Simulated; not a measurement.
C5H12O can be A, `CCCCOC`, or B, `CCC(C)(C)O`.

Gas-phase electronic energies from the program, PBE0-D4/def2-TZVP geometries. CCSD(T)/CBS is the MP2 limit (def2-TZVPP, def2-QZVPP) plus CCSD(T) − MP2 in def2-TZVPP, frozen cores. Functionals use def2-TZVPP. B3LYP here is the variant with VWN-RPA as its local correlation; programs differ in this. One conformer a species, not always the lowest.

(1) Which is lower in electronic energy at CCSD(T)/CBS, and by how much? (Best estimate.)

(2) Give E(B) − E(A) in kJ/mol with PBE-D4, PBE0-D4, B3LYP, MP2/def2-TZVPP, r2SCAN-D4, ωB97M-V, B3LYP-D4. (An estimate is asked.)

Largest T1 diagnostic: 0.009.

Answers

(1) Computed: B, by 68.9 kJ/mol.

(2) Computed: PBE-D4 -59.3, PBE0-D4 -61.1, B3LYP -46.4, MP2/def2-TZVPP -72.7, r2SCAN-D4 -63.7, ωB97M-V -65.4, B3LYP-D4 -56.3. None reverses the order clearly.

The D4 term adds −9.9 kJ/mol with B3LYP and −5.3 kJ/mol with PBE0; it sums over pairs of atoms, weighted by their polarisabilities, and B3LYP, whose exchange is more repulsive, gets the larger term. In def2-TZVPP, CCSD(T) changes the Hartree–Fock value by −25.6 kJ/mol (the triples alone add −3.2 kJ/mol) and MP2 changes it by −32.0 kJ/mol.

Wall-clock times of runs on species here (18 atoms): B3LYP-D4/def2-TZVPP single point (2 runs), 2.2 to 3 s each; PBE0-D4/def2-TZVP relaxation (2 runs), 8.5 to 17 s each. They ran on one NVIDIA H100 GPU, with 2 threads of AMD EPYC 7R13. The hosts and some GPUs were shared, and the program was a development build.
